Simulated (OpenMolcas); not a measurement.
# One shape, several levels: H3O+ (oxonium)

We compute a comparison of 5 runs (CASSCF(10,10)/ANO-XS-VDZP, CASSCF(2,2)/ANO-XS-VDZP, CASSCF(4,4)/ANO-XS-VDZP, CASSCF(6,6)/ANO-XS-VDZP, CASSCF(8,8)/ANO-XS-VDZP) of H3O+ (oxonium). 

The results are computed with OpenMolcas 26.06.

## 1. The system as given

H3O+: 4 atoms, total charge +1, spin state singlet. As SMILES, `[OH3+]`. Geometry: relaxed at PBE0-D4/def2-TZVP.

Bond lengths: O1–H2 0.978 Å, O1–H3 0.978 Å, O1–H4 0.978 Å. Angles: H2–O1–H3 113.0°, H2–O1–H4 113.0°, H3–O1–H4 113.0°.

## 2. A single-point energy at CASSCF(10,10)/ANO-XS-VDZP (DKH2, RICD fitting) (run 1)

Contents of step2.inp:

```
>>> EXPORT MOLCAS_PRINT=2
&GATEWAY
Coord
4
bohr
O      0.34387346    -0.10714747    -0.09970195
H      0.41396340     1.73560006     0.02861045
H     -0.77269012    -0.69596723    -1.45013803
H      0.01485325    -0.93248536     1.52126732
Basis = ANO-XS-VDZP
Group = NoSym
RICD
&SEWARD
Relativistic = R02E00
&RASSCF
FileOrb = $CurrDir/step1.ScfOrb
Spin = 1
Nactel = 10 0 0
Inactive = 0
Ras2 = 10
OrbListing = Nothing
OrbAppear = Compact
```

Started as:

```
$ export MOLCAS_MEM=1860
$ pymolcas step2.inp > step2.log
```

The program printed:

```text
--- Start Module: gateway ---
[...]
--- Stop Module: gateway /rc=_RC_ALL_IS_WELL_ ---
--- Start Module: seward ---
[...]
      Basis functions           29
--- Stop Module: seward /rc=_RC_ALL_IS_WELL_ ---
--- Start Module: rasscf ---
[...]
      Number of active orbitals                 10
[...]
      Spin quantum number                      0.0
[...]
      Active orbitals                           10
[...]
      Number of CSFs                         19404
[...]
      Number of root(s) required                 1
[...]
 ###    WARNING: Large orbital rotation.                                     ###
 ###############################################################################
      Molecular orbital   6 of symmetry 1 MO space 2  weight is    0.423885
[...]
 ###    WARNING: Large orbital rotation.                                     ###
 ###############################################################################
      Molecular orbital  13 of symmetry 1 MO space 3  weight is    0.442605
[...]
 ###    WARNING: Large orbital rotation.                                     ###
 ###############################################################################
      Molecular orbital  14 of symmetry 1 MO space 3  weight is    0.442602
[...]
      Convergence after 44 iterations
[...]
      printout of CI-coefficients larger than  0.05 for root  1
      energy=     -76.486743
      conf/sym  1111111111     Coeff  Weight
             1  2222200000  -0.98038 0.96114
            27  2222020000   0.05360 0.00287
            45  222udu0d00  -0.05289 0.00280
            58  22u2dud000  -0.05102 0.00260
           107  2220200200   0.06222 0.00387
           121  22ud20ud00   0.05192 0.00270
[...]
      Natural orbitals and occupation numbers for root  1
      sym 1:   1.999965   1.987176   1.975955   1.976302   1.981114   0.019303   0.022081   0.022017   0.013046   0.003040
      ************************************************************************************************************************
      *                                                    Final results                                                     *
[...]
::    RASSCF root number  1 Total energy:    -76.48674257
[...]
      Total electronic charge=   10.000000
      Total            charge=    1.000000
[...]
      Dipole Moment (debye):
      Origin of the operator (angstrom)=    0.1434   -0.0447   -0.0416
                   X= -1.5846E+00               Y=  4.9883E-01               Z=  4.5582E-01           Total=  1.7227E+00
      Center of Charge (angstrom)
[...]
--- Stop Module: rasscf /rc=_RC_ALL_IS_WELL_ ---
[...]
```

It took 9.6 s on 1 thread of Arm Neoverse V2, shared host; peak memory 0.083 GiB.

## 3. The energy at CASSCF(2,2)/ANO-XS-VDZP (DKH2, RICD fitting) (run 2)

Contents of step2.inp:

```
&GATEWAY
 Coord
 4
 bohr
 O      0.34387346    -0.10714747    -0.09970195
 H      0.41396340     1.73560006     0.02861045
 H     -0.77269012    -0.69596723    -1.45013803
 H      0.01485325    -0.93248536     1.52126732
 Basis=ANO-XS-VDZP
 Group=NoSym
 RICD

&SEWARD
 Relativistic=R02E00

&RASSCF
 FileOrb=$CurrDir/step1.ScfOrb
 Spin=1
 Nactel=2 0 0
 Inactive=4
 Ras2=2
 OrbListing=Nothing
 OrbAppear=Compact
```

Started as:

```
$ export MOLCAS_MEM=1860
$ pymolcas step2.inp > step2.log
```

The program printed:

```text
--- Start Module: gateway ---
[...]
--- Stop Module: gateway /rc=_RC_ALL_IS_WELL_ ---
--- Start Module: seward ---
[...]
      Basis functions           29
--- Stop Module: seward /rc=_RC_ALL_IS_WELL_ ---
--- Start Module: rasscf ---
[...]
      Number of active orbitals                  2
[...]
      Spin quantum number                      0.0
[...]
      Active orbitals                            2
[...]
      Number of CSFs                             3
[...]
      Number of root(s) required                 1
[...]
      Convergence after 10 iterations
[...]
      printout of CI-coefficients larger than  0.05 for root  1
      energy=     -76.373509
      conf/sym  11     Coeff  Weight
             1  20   0.99754 0.99508
             3  02  -0.07012 0.00492
      Natural orbitals and occupation numbers for root  1
      sym 1:   1.990165   0.009835
      ************************************************************************************************************************
      *                                                    Final results                                                     *
[...]
::    RASSCF root number  1 Total energy:    -76.37350914
[...]
      Total electronic charge=   10.000000
      Total            charge=    1.000000
[...]
      Dipole Moment (debye):
      Origin of the operator (angstrom)=    0.1434   -0.0447   -0.0416
                   X= -1.6085E+00               Y=  5.0126E-01               Z=  4.6634E-01           Total=  1.7481E+00
      Center of Charge (angstrom)
[...]
--- Stop Module: rasscf /rc=_RC_ALL_IS_WELL_ ---
[...]
```

Wall time 1.5 s (1 thread of Arm Neoverse V2, shared host); peak memory 0.083 GiB.

Runs 3 to 4 aren't shown in full; the table further down has their settings and results.

## 4. A single-point energy at CASSCF(8,8)/ANO-XS-VDZP (DKH2, RICD fitting) (run 5)

Contents of step2.input:

```
&GATEWAY
  Coord
  4
  bohr
  O      0.34387346    -0.10714747    -0.09970195
  H      0.41396340     1.73560006     0.02861045
  H     -0.77269012    -0.69596723    -1.45013803
  H      0.01485325    -0.93248536     1.52126732
  Basis=ANO-XS-VDZP
  Group=NoSym
  RICD

&SEWARD
  Relativistic=R02E00

&RASSCF
  FileOrb=$CurrDir/step1.ScfOrb
  Spin=1
  Nactel=8 0 0
  Inactive=1
  Ras2=8
  OrbListing=Nothing
  OrbAppear=Compact
```

Started as:

```
$ export MOLCAS_MEM=1860
$ pymolcas step2.input > step2.log
```

The program printed:

```text
--- Start Module: gateway ---
[...]
--- Stop Module: gateway /rc=_RC_ALL_IS_WELL_ ---
--- Start Module: seward ---
[...]
      Basis functions           29
--- Stop Module: seward /rc=_RC_ALL_IS_WELL_ ---
--- Start Module: rasscf ---
[...]
      Number of active orbitals                  8
[...]
      Spin quantum number                      0.0
[...]
      Active orbitals                            8
[...]
      Number of CSFs                          1764
[...]
      Number of root(s) required                 1
[...]
 ###    WARNING: Large orbital rotation.                                     ###
 ###############################################################################
      Molecular orbital   6 of symmetry 1 MO space 2  weight is    0.448663
[...]
 ###    WARNING: Large orbital rotation.                                     ###
 ###############################################################################
      Molecular orbital  14 of symmetry 1 MO space 3  weight is    0.444013
[...]
      Convergence after 25 iterations
[...]
      printout of CI-coefficients larger than  0.05 for root  1
      energy=     -76.477567
      conf/sym  11111111     Coeff  Weight
             1  22220000   0.98149 0.96333
            18  22202000  -0.05398 0.00291
            63  22020020  -0.05044 0.00254
            90  20220200  -0.05044 0.00254
      Natural orbitals and occupation numbers for root  1
      sym 1:   1.987903   1.977931   1.977932   1.981228   0.019357   0.021250   0.021250   0.013149
      ************************************************************************************************************************
      *                                                    Final results                                                     *
[...]
::    RASSCF root number  1 Total energy:    -76.47756705
[...]
      Total electronic charge=   10.000000
      Total            charge=    1.000000
[...]
      Dipole Moment (debye):
      Origin of the operator (angstrom)=    0.1434   -0.0447   -0.0416
                   X= -1.5914E+00               Y=  4.9596E-01               Z=  4.6138E-01           Total=  1.7296E+00
      Center of Charge (angstrom)
[...]
--- Stop Module: rasscf /rc=_RC_ALL_IS_WELL_ ---
[...]
```

It took 2.5 s on 1 thread of Arm Neoverse V2, shared host; peak memory 0.083 GiB.

## 5. All runs side by side

```tsv
run	level	inactive	energy (Eh)	wall time
1	CASSCF(10,10)/ANO-XS-VDZP (DKH2, RICD fitting)	0	-76.486743	9.6 s
2	CASSCF(2,2)/ANO-XS-VDZP (DKH2, RICD fitting)	4	-76.373509	1.5 s
3	CASSCF(4,4)/ANO-XS-VDZP (DKH2, RICD fitting)	3	-76.407194	1.8 s
4	CASSCF(6,6)/ANO-XS-VDZP (DKH2, RICD fitting)	2	-76.442741	1.8 s
5	CASSCF(8,8)/ANO-XS-VDZP (DKH2, RICD fitting)	1	-76.477567	2.5 s
```

## 6. What came out

| quantity | value |
| --- | --- |
| run 5, CASSCF(8,8)/ANO-XS-VDZP: total energy | -76.47757 Eh |

All runs together took 17 s, the longest 9.6 s.
